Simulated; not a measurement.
**Nudged elastic band run: C3H6OS**

The input (input.yaml):

```yaml
crystal:
  periodic: [false, false, false]
  atoms:
    - { symbol: C, position_ang: [-1.022446, -0.916502, 0.098905] }
    - { symbol: C, position_ang: [0.087887, 0.088075, 0.294487] }
    - { symbol: O, position_ang: [0.844219, -0.243826, 1.40533] }
    - { symbol: C, position_ang: [0.734472, 0.737672, -0.879592] }
    - { symbol: S, position_ang: [-0.331342, 1.907236, 0.05897] }
    - { symbol: H, position_ang: [-1.665228, -0.953163, 0.999403] }
    - { symbol: H, position_ang: [-0.581329, -1.925033, -0.048153] }
    - { symbol: H, position_ang: [-1.641241, -0.658442, -0.779186] }
    - { symbol: H, position_ang: [1.439044, 0.509887, 1.587786] }
    - { symbol: H, position_ang: [1.823159, 0.920178, -0.824541] }
    - { symbol: H, position_ang: [0.378105, 0.476817, -1.892809] }
basis:
  gaussian: { orbitals: def2-SVP }
hamiltonian:
  xc: pbe
neb:
  order_check: false
  images: 7
  f_tol: 0.03
  max_iterations: 60
  final_atoms:
    - { symbol: C, position_ang: [-1.02946315, -0.95273532, 0.30110541] }
    - { symbol: C, position_ang: [0.22860607, -0.1594968, 0.45713908] }
    - { symbol: O, position_ang: [0.98460115, -0.61032319, 1.49754194] }
    - { symbol: C, position_ang: [0.6190025, 0.89559527, -0.31281104] }
    - { symbol: S, position_ang: [-0.39290219, 1.63648469, -1.56434428] }
    - { symbol: H, position_ang: [-1.68302385, -0.81884829, 1.18848397] }
    - { symbol: H, position_ang: [-0.78565919, -2.03344028, 0.24054859] }
    - { symbol: H, position_ang: [-1.577459, -0.63723295, -0.60468322] }
    - { symbol: H, position_ang: [1.78341842, -0.04977023, 1.55862713] }
    - { symbol: H, position_ang: [1.57710488, 1.39679599, -0.07818277] }
    - { symbol: H, position_ang: [0.34107435, 1.2758701, -2.6628248] }
  initial_path:
    images:
      - { positions_ang: [[-1.022446, -0.916502, 0.098905], [0.087887, 0.088075, 0.294487], [0.844219, -0.243826, 1.40533], [0.734472, 0.737672, -0.879592], [-0.331342, 1.907236, 0.05897], [-1.665228, -0.953163, 0.999403], [-0.581329, -1.925033, -0.048153], [-1.641241, -0.658442, -0.779186], [1.439044, 0.509887, 1.587786], [1.823159, 0.920178, -0.824541], [0.378105, 0.476817, -1.892809]] }
      - { positions_ang: [[-1.00177348, -0.93846097, 0.11193214], [0.104987, 0.06264001, 0.27847584], [0.8696326, -0.23292246, 1.39792294], [0.78615031, 0.67001394, -0.9103195], [-0.2732438, 1.83748949, -0.0076996], [-1.6599937, -0.92681264, 0.99855016], [-0.58340374, -1.94098841, -0.00906979], [-1.61813779, -0.69050753, -0.77882852], [1.3355844, 0.54614988, 1.6741251], [1.85183311, 0.84412774, -0.85132205], [0.25366507, 0.71216995, -1.88316672]] }
      - { positions_ang: [[-0.98110095, -0.96041994, 0.12495928], [0.122087, 0.03720502, 0.26246469], [0.8950462, -0.22201892, 1.39051587], [0.83782862, 0.60235588, -0.94104699], [-0.2151456, 1.76774299, -0.07436919], [-1.6547594, -0.90046229, 0.99769731], [-0.58547847, -1.95694382, 0.03001341], [-1.59503457, -0.72257306, -0.77847105], [1.2321248, 0.58241276, 1.7604642], [1.88050723, 0.76807749, -0.87810311], [0.12922515, 0.94752289, -1.87352443]] }
      - { positions_ang: [[-0.96042843, -0.9823789, 0.13798642], [0.13918701, 0.01177002, 0.24645353], [0.92045979, -0.21111538, 1.38310881], [0.88950693, 0.53469781, -0.97177449], [-0.1570474, 1.69799648, -0.14103879], [-1.6495251, -0.87411193, 0.99684447], [-0.58755321, -1.97289922, 0.06909662], [-1.57193136, -0.75463859, -0.77811357], [1.1286652, 0.61867564, 1.8468033], [1.90918134, 0.69202723, -0.90488416], [0.00478522, 1.18287584, -1.86388215]] }
      - { positions_ang: [[-0.93975591, -1.00433787, 0.15101356], [0.15628701, -0.01366497, 0.23044238], [0.94587339, -0.20021183, 1.37570174], [0.94118524, 0.46703975, -1.00250198], [-0.0989492, 1.62824997, -0.20770838], [-1.64429079, -0.84776157, 0.99599162], [-0.58962794, -1.98885463, 0.10817983], [-1.54882814, -0.78670412, -0.77775609], [1.02520561, 0.65493852, 1.93314241], [1.93785545, 0.61597698, -0.93166521], [-0.1196547, 1.41822878, -1.85423986]] }
      - { positions_ang: [[-0.96218272, -0.99143723, 0.18853652], [0.17436677, -0.05012293, 0.28711655], [0.95555533, -0.30273967, 1.40616179], [0.86063955, 0.57417863, -0.83007925], [-0.17243745, 1.63030865, -0.54686736], [-1.65397406, -0.84053325, 1.04411471], [-0.63863575, -2.00000104, 0.14127202], [-1.55598586, -0.74933633, -0.73448788], [1.21475881, 0.47876133, 1.83951359], [1.84766781, 0.81118173, -0.7182946], [-0.00447244, 1.38263911, -2.0563861]] }
      - { positions_ang: [[-0.98460953, -0.9785366, 0.22605948], [0.19244654, -0.08658088, 0.34379073], [0.96523727, -0.40526751, 1.43662184], [0.78009387, 0.68131751, -0.65765651], [-0.2459257, 1.63236733, -0.88602633], [-1.66365732, -0.83330493, 1.09223779], [-0.68764357, -2.01114745, 0.17436421], [-1.56314357, -0.71196854, -0.69121966], [1.40431201, 0.30258415, 1.74588477], [1.75748016, 1.00638648, -0.50492399], [0.11070983, 1.34704944, -2.25853233]] }
      - { positions_ang: [[-1.00703634, -0.96563596, 0.26358244], [0.21052631, -0.12303884, 0.40046491], [0.97491921, -0.50779535, 1.46708189], [0.69954818, 0.78845639, -0.48523377], [-0.31941394, 1.63442601, -1.22518531], [-1.67334059, -0.82607661, 1.14036088], [-0.73665138, -2.02229387, 0.2074564], [-1.57030128, -0.67460074, -0.64795144], [1.59386522, 0.12640696, 1.65225595], [1.66729252, 1.20159124, -0.29155338], [0.22589209, 1.31145977, -2.46067857]] }
      - { positions_ang: [[-1.02946315, -0.95273532, 0.30110541], [0.22860607, -0.1594968, 0.45713908], [0.98460115, -0.61032319, 1.49754194], [0.6190025, 0.89559527, -0.31281104], [-0.39290219, 1.63648469, -1.56434428], [-1.68302385, -0.81884829, 1.18848397], [-0.78565919, -2.03344028, 0.24054859], [-1.577459, -0.63723295, -0.60468322], [1.78341842, -0.04977023, 1.55862713], [1.57710488, 1.39679599, -0.07818277], [0.34107435, 1.2758701, -2.6628248]] }
```

Launched with:

```bash
$ dft run input.yaml --threads 2 --pin off --max-ram 3072MiB --backend cpu --events-out ev --progress --plain --runs-dir out
```

Output, in part (warnings, iteration lines, the closing report on the highest movable image, with atoms numbered from 0):

```
NEB end point (image 0): max|allowed force component| = 1.199e-2 eV/Å (the criterion of neb.relax_end_points is 1.000e-2)
NEB end point (image 8): max|allowed force component| = 7.247e-3 eV/Å (the criterion of neb.relax_end_points is 1.000e-2)
NEB iter   1: max|band force component| = 1.349e1 eV/Å  barrier→ = 6.9250 eV  barrier← = 6.9279 eV  Δτ_max = 0.1973 Å  (291 SCF iters)
NEB iter   2: max|band force component| = 5.122e0 eV/Å  barrier→ = 4.3968 eV  barrier← = 4.3997 eV  Δτ_max = 0.1992 Å  (231 SCF iters)
NEB iter   3: max|band force component| = 2.989e0 eV/Å  barrier→ = 3.7397 eV  barrier← = 3.7426 eV  Δτ_max = 0.2000 Å  (237 SCF iters)
NEB iter   4: max|band force component| = 6.732e0 eV/Å  barrier→ = 3.5058 eV  barrier← = 3.5087 eV  Δτ_max = 0.0987 Å  (232 SCF iters)
NEB iter   5: max|band force component| = 2.004e0 eV/Å  barrier→ = 3.0109 eV  barrier← = 3.0138 eV  Δτ_max = 0.1992 Å  (221 SCF iters)
NEB iter   6: max|band force component| = 1.159e0 eV/Å  barrier→ = 3.0503 eV  barrier← = 3.0532 eV  Δτ_max = 0.1492 Å  (235 SCF iters)
NEB iter   7: max|band force component| = 9.954e-1 eV/Å  barrier→ = 2.9416 eV  barrier← = 2.9445 eV  Δτ_max = 0.1980 Å  (215 SCF iters)
NEB iter   8: max|band force component| = 3.028e0 eV/Å  barrier→ = 2.8749 eV  barrier← = 2.8778 eV  Δτ_max = 0.1018 Å  (231 SCF iters)
NEB iter   9: max|band force component| = 9.711e-1 eV/Å  barrier→ = 2.7734 eV  barrier← = 2.7763 eV  Δτ_max = 0.2000 Å  (223 SCF iters)
NEB iter  10: max|band force component| = 2.477e0 eV/Å  barrier→ = 2.7746 eV  barrier← = 2.7775 eV  Δτ_max = 0.1014 Å  (235 SCF iters)
NEB iter  11: max|band force component| = 6.945e-1 eV/Å  barrier→ = 2.6017 eV  barrier← = 2.6046 eV  Δτ_max = 0.2000 Å  (223 SCF iters)
NEB iter  12: max|band force component| = 2.380e0 eV/Å  barrier→ = 2.3749 eV  barrier← = 2.3778 eV  Δτ_max = 0.1017 Å  (236 SCF iters)
NEB iter  13: max|band force component| = 1.114e0 eV/Å  barrier→ = 2.1681 eV  barrier← = 2.1710 eV  Δτ_max = 0.1013 Å  (225 SCF iters)
NEB iter  14: max|band force component| = 9.394e-1 eV/Å  barrier→ = 1.9688 eV  barrier← = 1.9717 eV  Δτ_max = 0.1005 Å  (218 SCF iters)
NEB iter  15: max|band force component| = 9.780e-1 eV/Å  barrier→ = 1.8269 eV  barrier← = 1.8298 eV  Δτ_max = 0.1012 Å  (228 SCF iters)
NEB iter  16: max|band force component| = 6.484e-1 eV/Å  barrier→ = 1.7153 eV  barrier← = 1.7182 eV  Δτ_max = 0.1008 Å  (230 SCF iters)
NEB iter  17: max|band force component| = 4.325e-1 eV/Å  barrier→ = 1.6613 eV  barrier← = 1.6642 eV  CI = image 4  Δτ_max = 0.1015 Å  (223 SCF iters)
NEB iter  18: max|band force component| = 8.339e-1 eV/Å  barrier→ = 1.6198 eV  barrier← = 1.6227 eV  CI = image 4  Δτ_max = 0.0499 Å  (228 SCF iters)
NEB iter  19: max|band force component| = 6.426e-1 eV/Å  barrier→ = 1.5946 eV  barrier← = 1.5975 eV  CI = image 4  Δτ_max = 0.0503 Å  (226 SCF iters)
NEB iter  20: max|band force component| = 6.711e-1 eV/Å  barrier→ = 1.5810 eV  barrier← = 1.5839 eV  CI = image 4  Δτ_max = 0.1006 Å  (226 SCF iters)
NEB iter  21: max|band force component| = 5.456e-1 eV/Å  barrier→ = 1.5531 eV  barrier← = 1.5560 eV  CI = image 4  Δτ_max = 0.0997 Å  (229 SCF iters)
NEB iter  22: max|band force component| = 1.914e-1 eV/Å  barrier→ = 1.5211 eV  barrier← = 1.5240 eV  CI = image 4  Δτ_max = 0.1099 Å  (226 SCF iters)
NEB iter  23: max|band force component| = 3.004e-1 eV/Å  barrier→ = 1.5150 eV  barrier← = 1.5179 eV  CI = image 4  Δτ_max = 0.0179 Å  (227 SCF iters)
NEB iter  24: max|band force component| = 1.784e-1 eV/Å  barrier→ = 1.5127 eV  barrier← = 1.5156 eV  CI = image 4  Δτ_max = 0.0069 Å  (231 SCF iters)
NEB iter  25: max|band force component| = 2.884e-2 eV/Å  barrier→ = 1.5124 eV  barrier← = 1.5153 eV  CI = image 4  Δτ_max = 0.0000 Å  (479 SCF iters)
Total energy: -16070.82948072 eV, -590.5920902169 hartree
Atom 0 at    -1.024109    -0.919208     0.194947 Å, force     0.006660     0.001443     0.002840 eV/Å
Atom 1 at     0.263101    -0.199137     0.318943 Å, force     0.007010    -0.010687     0.009316 eV/Å
Atom 2 at     1.174060    -0.768824     1.125123 Å, force    -0.005370    -0.014319     0.007406 eV/Å
Atom 3 at     0.533839     0.998732    -0.390633 Å, force    -0.013498    -0.006168    -0.011638 eV/Å
Atom 4 at    -0.740938     1.987958    -1.256323 Å, force    -0.000350     0.002578    -0.002348 eV/Å
Atom 5 at    -1.801969    -0.374924     0.778268 Å, force    -0.001994     0.000749    -0.000716 eV/Å
Atom 6 at    -0.948420    -1.961479     0.556515 Å, force    -0.000875     0.000995    -0.000038 eV/Å
Atom 7 at    -1.383679    -0.867314    -0.854645 Å, force     0.000103     0.006348    -0.001228 eV/Å
Atom 8 at     1.959471    -0.183960     1.177618 Å, force     0.001792     0.009977    -0.006679 eV/Å
Atom 9 at     1.479996     1.512147    -0.109112 Å, force    -0.000339     0.001830    -0.002823 eV/Å
Atom 10 at     0.553948     0.718908    -1.520100 Å, force     0.006861     0.007254     0.005909 eV/Å
Dipole moment:     0.544369    -0.551501     0.430429 e Å
```

It converged. A vibrational analysis at the climbing image gives one clearly imaginary mode, 434i cm⁻¹: a first-order saddle point. The orbitals stay closed-shell, which can raise the energy where a bond breaks towards radicals; this wasn't checked here.

Final band (atoms are numbered from 1 in the order of the input):

```tsv
image	path coordinate (Å)	energy (eV)	C2–S5 (Å)	C4–H11 (Å)	S5–H11 (Å)
0	0.00	0.00	1.88	1.11	2.52
1	0.74	0.10	1.91	1.10	2.54
2	1.48	0.62	2.16	1.10	2.53
3	2.23	1.37	2.63	1.11	2.39
4	2.97	1.51	2.88	1.16	1.83
5	3.56	0.93	2.78	1.73	1.39
6	4.14	0.15	2.75	2.25	1.36
7	4.73	0.02	2.76	2.39	1.37
8	5.32	0.00	2.77	2.40	1.37
```

The run took 9.3 min on 2 threads of Arm Neoverse N1 (shared host), peak memory 0.15 GiB.
